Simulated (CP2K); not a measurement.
# r2SCAN/TZV2P-MOLOPT-SCAN-GTH (core potential) run of C2H5NO (Acetaldoxime)

What is the energy change on altering one bond length of C2H5NO (Acetaldoxime) at r2SCAN/TZV2P-MOLOPT-SCAN-GTH (core potential)? 

The calculation is run with CP2K 2026.2.

## Step 1: The structure to begin with

C2H5NO has 9 atoms, charge 0, and is taken as a singlet. SMILES: `C/C=N/O`. The coordinates come from a PBE0-D4/def2-TZVP relaxation. This is one conformer, not always the lowest.

Bond lengths: C1–C2 1.484 Å, C2–N3 1.265 Å, N3–O4 1.386 Å, C1–H5 1.094 Å, C1–H6 1.090 Å, C1–H7 1.094 Å, C2–H8 1.092 Å, O4–H9 0.961 Å. Some angles: C1–C2–N3 120.1°, C2–N3–O4 111.8°, C1–C2–H8 119.8°, N3–C2–H8 120.1°, C2–C1–H5 110.7°, C2–C1–H6 110.4°, C2–C1–H7 110.7°, N3–O4–H9 102.9°, H5–C1–H6 109.0°, H5–C1–H7 107.0°.

## Step 2: The energy at r2SCAN/TZV2P-MOLOPT-SCAN-GTH (core potential)

calc.inp

```
&FORCE_EVAL
    METHOD QS
    &DFT
        BASIS_SET_FILE_NAME BASIS_MOLOPT_UZH
        POTENTIAL_FILE_NAME POTENTIAL_UZH
        &QS
            METHOD GPW
            EPS_DEFAULT 1.0E-10
        &END QS
        &MGRID
            CUTOFF 550
            REL_CUTOFF 50
            NGRIDS 4
        &END MGRID
        &POISSON
            PERIODIC NONE
            POISSON_SOLVER MULTIPOLE
        &END POISSON
        &SCF
            SCF_GUESS ATOMIC
            EPS_SCF 1.0E-06
            MAX_SCF 100
            ADDED_MOS 5
            &DIAGONALIZATION
                ALGORITHM STANDARD
            &END DIAGONALIZATION
            &MIXING
                METHOD DIRECT_P_MIXING
                ALPHA 0.4
            &END MIXING
        &END SCF
        &XC
            &XC_FUNCTIONAL
                &MGGA_X_R2SCAN
                &END MGGA_X_R2SCAN
                &MGGA_C_R2SCAN
                &END MGGA_C_R2SCAN
            &END XC_FUNCTIONAL
        &END XC
        &PRINT
            &MOMENTS
                PERIODIC F
                REFERENCE COM
                MAX_MOMENT 1
            &END MOMENTS
            &MO ON
                ENERGIES T
                OCCUPATION_NUMBERS T
                NDIGITS 6
                &EACH
                    QS_SCF 0
                &END EACH
                ADD_LAST NUMERIC
            &END MO
            &HIRSHFELD OFF
            &END HIRSHFELD
        &END PRINT
    &END DFT
    &SUBSYS
        &CELL
            ABC 11.3 9.2 9.4
            PERIODIC NONE
        &END CELL
        &COORD
            C      4.166450     5.046550     5.281435
            C      5.006800     4.239120     4.362695
            N      6.267610     4.336000     4.405375
            O      6.878630     3.508890     3.476735
            H      3.546030     4.398100     5.907175
            H      4.792060     5.666360     5.923265
            H      3.486550     5.691110     4.716445
            H      4.533980     3.560520     3.649105
            H      7.813450     3.681000     3.617255
        &END COORD
        &KIND C
            BASIS_SET TZV2P-MOLOPT-SCAN-GTH-q4
            POTENTIAL GTH-SCAN-q4
        &END KIND
        &KIND N
            BASIS_SET TZV2P-MOLOPT-SCAN-GTH-q5
            POTENTIAL GTH-SCAN-q5
        &END KIND
        &KIND O
            BASIS_SET TZV2P-MOLOPT-SCAN-GTH-q6
            POTENTIAL GTH-SCAN-q6
        &END KIND
        &KIND H
            BASIS_SET TZV2P-MOLOPT-SCAN-GTH-q1
            POTENTIAL GTH-SCAN-q1
        &END KIND
    &END SUBSYS
&END FORCE_EVAL

&GLOBAL
    PROJECT_NAME calc
    RUN_TYPE ENERGY
    PRINT_LEVEL MEDIUM
&END GLOBAL
```

The run is started by

```sh
OMP_NUM_THREADS=1 cp2k.psmp -i calc.inp > calc.out 2>&1
```

Standard output:

```text
CP2K| version string:                                       CP2K version 2026.2
[...]
 GLOBAL| Method name                                                        CP2K
[...]
 GLOBAL| Run type                                                         ENERGY
[...]
 DFT| Spin restricted Kohn-Sham (RKS) calculation                            RKS
 DFT| Multiplicity                                                             1
[...]
 DFT| Charge                                                                   0
[...]
 FUNCTIONAL| MGGA_X_R2SCAN:
[...]
 FUNCTIONAL| MGGA_C_R2SCAN:
[...]
 QS| Method:                                                                 GPW
[...]
 QS| Density cutoff [a.u.]:                                                275.0
[...]
 QS| Relative density cutoff [a.u.]:                                        25.0
[...]
                             - Atoms:                                          9
[...]
                             - Spherical basis functions:                    186
[...]
 Number of electrons:                                                         24
[...]
     1 P_Mix/Diag. 0.40E+00    2.8     1.18610696       -39.8901275921 -3.99E+01
[...]
    16 DIIS/Diag.  0.40E-06    3.4     0.00000025       -40.2125694636  2.13E-11
  *** SCF run converged in    16 steps ***
[...]
  Overlap energy of the core charge distribution:               0.00000145412309
  Self energy of the core charge distribution:               -100.99737778582744
  Core Hamiltonian energy:                                     29.95151760823404
  Hartree energy:                                              42.08263880091480
  Exchange-correlation energy:                                -11.24934954107257
  Total energy:                                               -40.21256946362807
[...]
                     Mulliken Population Analysis
 #  Atom  Element  Kind  Atomic population                           Net charge
       1     C        1          3.891605                              0.108395
       2     C        1          4.040245                             -0.040245
       3     N        2          5.058297                             -0.058297
       4     O        3          6.284427                             -0.284427
       5     H        4          0.987692                              0.012308
       6     H        4          0.973215                              0.026785
       7     H        4          0.987592                              0.012408
       8     H        4          0.953825                              0.046175
       9     H        4          0.823101                              0.176899
 # Total charge                             24.000000                 -0.000000
[...]
  Dipole moment [Debye]
    X= -0.6292958E+00 Y=  0.1720904E+00 Z=  0.2185812E+00  Total=      0.6880451
 ENERGY| Total FORCE_EVAL ( QS ) energy [hartree]            -40.212569463628071
[...]
```

It took 56 s on 1 thread of Arm Neoverse V1, shared host; peak memory 1.2 GiB.

## Step 3: The distorted shape at the same level

molecule.xyz

```xyz
9

C     -1.312093     0.278007     0.367237
C     -0.471743    -0.529423    -0.551503
N      0.789067    -0.432543    -0.508823
O      1.400087    -1.259653    -1.437463
H     -1.932513    -0.370443     0.992977
H     -0.373670     1.207730     1.329990
H     -1.991993     0.922567    -0.197753
H     -0.944563    -1.208023    -1.265093
H      2.334907    -1.087543    -1.296943
```

job.inp

```
&GLOBAL
  PROJECT job
  RUN_TYPE ENERGY
  PRINT_LEVEL MEDIUM
&END GLOBAL
&FORCE_EVAL
  METHOD QUICKSTEP
  &DFT
    BASIS_SET_FILE_NAME BASIS_MOLOPT_UZH
    POTENTIAL_FILE_NAME POTENTIAL_UZH
    &QS
      METHOD GPW
      EPS_DEFAULT 1.0E-10
    &END QS
    &MGRID
      CUTOFF 550
      REL_CUTOFF 50
      NGRIDS 4
    &END MGRID
    &POISSON
      PERIODIC NONE
      POISSON_SOLVER MULTIPOLE
    &END POISSON
    &SCF
      SCF_GUESS ATOMIC
      EPS_SCF 1.0E-06
      MAX_SCF 150
      ADDED_MOS 10
      &DIAGONALIZATION
        ALGORITHM STANDARD
      &END DIAGONALIZATION
      &MIXING
        METHOD BROYDEN_MIXING
        ALPHA 0.4
        NBUFFER 8
      &END MIXING
    &END SCF
    &XC
      &XC_FUNCTIONAL
        &MGGA_X_R2SCAN
        &END MGGA_X_R2SCAN
        &MGGA_C_R2SCAN
        &END MGGA_C_R2SCAN
      &END XC_FUNCTIONAL
    &END XC
    &PRINT
      &MOMENTS
        PERIODIC F
        REFERENCE COM
        MAX_MOMENT 1
      &END MOMENTS
      &MO ON
        ENERGIES T
        OCCUPATION_NUMBERS T
        NDIGITS 6
        &EACH
          QS_SCF 0
        &END EACH
        ADD_LAST NUMERIC
      &END MO
      &HIRSHFELD OFF
      &END HIRSHFELD
    &END PRINT
  &END DFT
  &SUBSYS
    &CELL
      ABC 11.3 9.5 9.8
      PERIODIC NONE
    &END CELL
    &TOPOLOGY
      COORD_FILE_NAME molecule.xyz
      COORD_FILE_FORMAT XYZ
      &CENTER_COORDINATES
      &END CENTER_COORDINATES
    &END TOPOLOGY
    &KIND C
      BASIS_SET TZV2P-MOLOPT-SCAN-GTH-q4
      POTENTIAL GTH-SCAN-q4
    &END KIND
    &KIND N
      BASIS_SET TZV2P-MOLOPT-SCAN-GTH-q5
      POTENTIAL GTH-SCAN-q5
    &END KIND
    &KIND O
      BASIS_SET TZV2P-MOLOPT-SCAN-GTH-q6
      POTENTIAL GTH-SCAN-q6
    &END KIND
    &KIND H
      BASIS_SET TZV2P-MOLOPT-SCAN-GTH-q1
      POTENTIAL GTH-SCAN-q1
    &END KIND
  &END SUBSYS
&END FORCE_EVAL
```

The run is started by

```sh
OMP_NUM_THREADS=1 cp2k.psmp -i job.inp -o job.out
```

Standard output:

```text
CP2K| version string:                                       CP2K version 2026.2
[...]
 GLOBAL| Method name                                                        CP2K
[...]
 GLOBAL| Run type                                                         ENERGY
[...]
 DFT| Spin restricted Kohn-Sham (RKS) calculation                            RKS
 DFT| Multiplicity                                                             1
[...]
 DFT| Charge                                                                   0
[...]
 FUNCTIONAL| MGGA_X_R2SCAN:
[...]
 FUNCTIONAL| MGGA_C_R2SCAN:
[...]
 QS| Method:                                                                 GPW
[...]
 QS| Density cutoff [a.u.]:                                                275.0
[...]
 QS| Relative density cutoff [a.u.]:                                        25.0
[...]
                             - Atoms:                                          9
[...]
                             - Spherical basis functions:                    186
[...]
 Number of electrons:                                                         24
[...]
     1 NoMix/Diag. 0.40E+00    2.9     1.18614866       -39.7995189917 -3.98E+01
[...]
    27 Broy./Diag. 0.40E+00    4.1     0.00000089       -40.1364632162 -5.53E-08
  *** SCF run converged in    27 steps ***
[...]
  Overlap energy of the core charge distribution:               0.00000119452890
  Self energy of the core charge distribution:               -100.99737778582744
  Core Hamiltonian energy:                                     29.62278585792031
  Hartree energy:                                              42.35129137179235
  Exchange-correlation energy:                                -11.11316385463786
  Total energy:                                               -40.13646321622375
[...]
                     Mulliken Population Analysis
 #  Atom  Element  Kind  Atomic population                           Net charge
       1     C        1          4.099717                             -0.099717
       2     C        1          4.020902                             -0.020902
       3     N        2          5.044153                             -0.044153
       4     O        3          6.283045                             -0.283045
       5     H        4          0.976878                              0.023122
       6     H        4          0.832289                              0.167711
       7     H        4          0.976888                              0.023112
       8     H        4          0.945211                              0.054789
       9     H        4          0.820918                              0.179082
 # Total charge                             24.000000                  0.000000
[...]
  Dipole moment [Debye]
    X= -0.6711145E+00 Y= -0.1175101E+00 Z= -0.9504928E-01  Total=      0.6879227
 ENERGY| Total FORCE_EVAL ( QS ) energy [hartree]            -40.136463216223746
[...]
```

Run time: 1.8 min. Hardware: 1 thread of Arm Neoverse V1, shared host; peak memory 2.3 GiB.

## Step 4: Summary of results

At r2SCAN/TZV2P-MOLOPT-SCAN-GTH (core potential):

| quantity | value |
| --- | --- |
| first shape: total energy | -40.21257 Eh |
| first shape: dipole moment | 0.69 D |
| first shape: HOMO energy | -6.23 eV |
| first shape: LUMO energy | -0.73 eV |
| first shape: HOMO–LUMO gap | 5.50 eV |
| distorted shape: total energy | -40.13646 Eh |
| distorted shape: dipole moment | 0.69 D |
| distorted shape: HOMO energy | -6.31 eV |
| distorted shape: LUMO energy | -0.89 eV |
| distorted shape: HOMO–LUMO gap | 5.42 eV |
| energy change with the C1–H6 bond stretched from 1.090 to 1.635 Å | 2.071 eV |

With the C1–H6 bond stretched from 1.090 to 1.635 Å the energy rises by 2.07 eV (200 kJ/mol). The first shape isn't relaxed at this level, so the change isn't measured from a minimum.
